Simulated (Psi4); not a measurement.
PBE-D3(BJ) against SAPT0 for weakly bound pairs: interaction energy at the lowest point of the other level's approach curve.

Values in kJ/mol, from Psi4. Where two bases are given, the first is that of PBE-D3(BJ). SAPT0 is a level with its own limits. The orientations were chosen at GFN2-xTB, which favours that level's own wells.

| system | basis | PBE-D3(BJ) | SAPT0 | PBE-D3(BJ) − SAPT0 |
|---|---|---|---|---|
| CF.[SiH3]Cl singlet | def2-TZVP / jun-cc-pVDZ | -8.8 | -7.8 | -1.0 |
| CBr.FB(F)F singlet | def2-TZVP / jun-cc-pVDZ | -11.2 | -8.6 | -2.6 |
| [GeH4].[SeH2] singlet | def2-TZVP / jun-cc-pVDZ | -3.4 | -1.4 | -2.0 |
| F[Si](F)(F)F.[SiH4] singlet | def2-TZVP / jun-cc-pVDZ | -3.6 | -0.5 | -3.1 |
| O=S=O.O[SiH3] singlet | def2-TZVP / jun-cc-pVDZ | -16.5 | -21.1 | 4.6 |
| CBr.Cl singlet | def2-TZVP / jun-cc-pVDZ | -15.3 | -10.6 | -4.6 |
| Br.C singlet | def2-TZVP / jun-cc-pVDZ | -3.7 | -1.5 | -2.2 |
| N#N.[SiH3]Cl singlet | def2-TZVP / jun-cc-pVDZ | -3.6 | -1.5 | -2.2 |
| C.CC singlet | def2-TZVP / jun-cc-pVDZ | -4.0 | -1.5 | -2.5 |
| C=O.O=S=O singlet | def2-TZVP / jun-cc-pVDZ | -24.5 | -27.3 | 2.8 |
| C#C.O=C=S singlet | def2-TZVP / jun-cc-pVDZ | -6.8 | -6.0 | -0.8 |
| ClB(Cl)Cl.FC(F)F singlet | def2-TZVP / jun-cc-pVDZ | -5.6 | -4.0 | -1.6 |

Task: What do these rows say about the size and sign of the difference from SAPT0?

Result: The mean difference from SAPT0 is -1.3 kJ/mol (median -2.1) and the mean absolute one 2.5 kJ/mol (median 2.4); PBE-D3(BJ) lies above in 2 and below in 10 of 12 cases. It is closest for C#C.O=C=S singlet (-0.8), CF.[SiH3]Cl singlet (-1.0), ClB(Cl)Cl.FC(F)F singlet (-1.6) and furthest off for CBr.Cl singlet (-4.6), O=S=O.O[SiH3] singlet (4.6), F[Si](F)(F)F.[SiH4] singlet (-3.1).
